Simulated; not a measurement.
Results of BLYP (plane waves, PAW) for chalcopyrite AgAlS2.

Settings: plane-wave cutoff 520 eV, 8×8×8 k mesh, Fermi–Dirac smearing 0.01 eV, no spin polarisation, scalar-relativistic PAW data made under PBE.

On both sides of the equilibrium volume: at 22.376 Å³/atom the pressure is 1.18 GPa and the direct gap at Γ 1.858 eV; at 23.289 Å³/atom they are -1.04 GPa and 1.734 eV. The fitted bulk modulus is 55.1 GPa.

Question: Work out the volume deformation potential of this gap and its pressure coefficient, in two ways.

Answer: a_V = dE_g/d ln V = (1.734 − 1.858)/ln(23.289/22.376) = -3.10 eV. Since dP = −B d ln V, dE_g/dP = −a_V/B = 56 meV/GPa. Straight from the pressures: (1.858 − 1.734)/(1.18 − (-1.04)) = 56 meV/GPa. At this level and over this range the gap at Γ widens under pressure.

Spin–orbit coupling is not included.

Note: the volume lies 10 % above that of the published cell; the bulk modulus comes from volumes at which shape and atoms were relaxed.

The program is a code for electronic structure.
